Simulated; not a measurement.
System: diisocyanatosilane, C2H2N2O2Si, charge 0, multiplicity 1. 
Geometry from a B3LYP-D3(BJ)/def2-TZVP optimisation:
```
Si
N 1 1.7035
C 2 1.1949 1 165.98
O 3 1.1660 1 173.25 2 179.73
N 1 1.7035 2 110.34 3 22.25
C 5 1.1949 1 165.98 2 22.25
O 6 1.1660 1 173.25 2 21.29
H 1 1.4701 2 108.42 3 141.39
H 1 1.4701 8 111.91 2 -120.10
```
Charge 0, spin multiplicity 1.


Property: enthalpy of formation at 298 K (from the atomisation energy, B3LYP-D3(BJ)/def2-TZVP harmonic zero-point and thermal terms from the program, and the atoms' enthalpies of formation in the G2/97 table, which holds older values for B and Si; no spin-orbit terms, and no core term in the frozen-core levels), in kcal/mol. Valence correlation only, unless marked. Open shells are spin-unrestricted. Spin-orbit coupling is left out. Non-relativistic. The coupled-cluster limit lacks core correlation, which all-electron functionals hold. CBS marks a two-point X^-3 extrapolation of the correlation energy; Hartree-Fock from the larger set.

```csv
level,program,enthalpy of formation at 298 K (kcal/mol)
SVWN5/def2-TZVPD,unnamed code,-283.4
BLYP/def2-TZVPD,unnamed code,-106.5
```

Predict the CCSD(T)/CBS(aug-cc-pV(T+d)Z,aug-cc-pV(Q+d)Z) result.

-87.7 kcal/mol, so BLYP/def2-TZVPD differs from it by -18.8 kcal/mol.
